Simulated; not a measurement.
fcc Pb: work function of the (111) face by level of theory

No measured value is used here.

```tsv
level (code)	value (eV)
LDA	[?]
PBEsol	3.90
r²SCAN	3.90
HSE06	3.89
```

Question: What belongs in the gaps?

Answer: 
- LDA, value (eV): 4.12

Density-functional levels without +SOC have no spin–orbit coupling. Computed faces are unreconstructed, on slabs of six atomic layers; the work function of such thin Pb(111) films oscillates with the number of layers, so these values are not the thick-crystal limit. HSE06: exact exchange on metals is sensitive to the k mesh and can open a false gap. Values are at the level's own equilibrium cell; HSE06 at the r²SCAN cell. The program's density-functional and Hartree–Fock values are scalar-relativistic unless marked +SOC, with PAW data made under PBE.
